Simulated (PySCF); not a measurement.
Gas-phase reaction: 5 CHF → 2 HF + CHF3 + C4H2

Energies from PySCF (xtb for GFN2), thermal terms from the rigid-rotor harmonic-oscillator model, ideal gas at 1 bar. † marks an energy on the PBE0/def2-TZVP geometry and frequencies; other levels use their own. MP2 and CCSD(T) freeze the core. All species are closed-shell singlets. CHF: computed as isolated molecules; such fragments, hydroxides, amides, oligomers or adducts are transient or little studied in the gas. MP2 isn't extrapolated to the basis-set limit; its ΔH°(298 K) is -1624.0 kJ in def2-SVP and -1643.9 kJ in def2-TZVPP. CCSD(T) isn't extrapolated to the basis-set limit; its ΔH°(298 K) is -1471.0 kJ in def2-SVP and -1485.5 kJ in def2-TZVPP. The harmonic model lacks anharmonicity and excited electronic states, which grow with temperature; levels with a mode under 35 cm⁻¹ are left out.

ΔH° and ΔS° at 298 K: CCSD(T)/def2-SVP† -1471 kJ, -262 J/K; GFN2-xTB -1519 kJ, -251 J/K; MP2/def2-TZVPP† -1644 kJ, -262 J/K; PBE/def2-SVP -1515 kJ, -262 J/K; PBE0/def2-TZVP -1541 kJ, -262 J/K; ωB97M-V/def2-TZVP† -1451 kJ, -262 J/K.

Question: With the heat capacities included, give log10 K (1 bar) at 600, 800, 1000, 1800, 2500 K from CCSD(T)/def2-SVP†, GFN2-xTB, MP2/def2-TZVPP†, PBE/def2-SVP, PBE0/def2-TZVP, ωB97M-V/def2-TZVP†.

Answer: 
```json
[
 {"T (K)": "600", "CCSD(T)/def2-SVP†": "114.5", "GFN2-xTB": "119.4", "MP2/def2-TZVPP†": "129.6", "PBE/def2-SVP": "118.4", "PBE0/def2-TZVP": "120.6", "ωB97M-V/def2-TZVP†": "112.8"},
 {"T (K)": "800", "CCSD(T)/def2-SVP†": "82.7", "GFN2-xTB": "86.5", "MP2/def2-TZVPP†": "94.0", "PBE/def2-SVP": "85.6", "PBE0/def2-TZVP": "87.2", "ωB97M-V/def2-TZVP†": "81.4"},
 {"T (K)": "1000", "CCSD(T)/def2-SVP†": "63.6", "GFN2-xTB": "66.9", "MP2/def2-TZVPP†": "72.6", "PBE/def2-SVP": "66.0", "PBE0/def2-TZVP": "67.3", "ωB97M-V/def2-TZVP†": "62.6"},
 {"T (K)": "1800", "CCSD(T)/def2-SVP†": "29.9", "GFN2-xTB": "32.1", "MP2/def2-TZVPP†": "34.9", "PBE/def2-SVP": "31.3", "PBE0/def2-TZVP": "32.0", "ωB97M-V/def2-TZVP†": "29.3"},
 {"T (K)": "2500", "CCSD(T)/def2-SVP†": "18.3", "GFN2-xTB": "20.1", "MP2/def2-TZVPP†": "21.9", "PBE/def2-SVP": "19.3", "PBE0/def2-TZVP": "19.7", "ωB97M-V/def2-TZVP†": "17.9"}
]
```
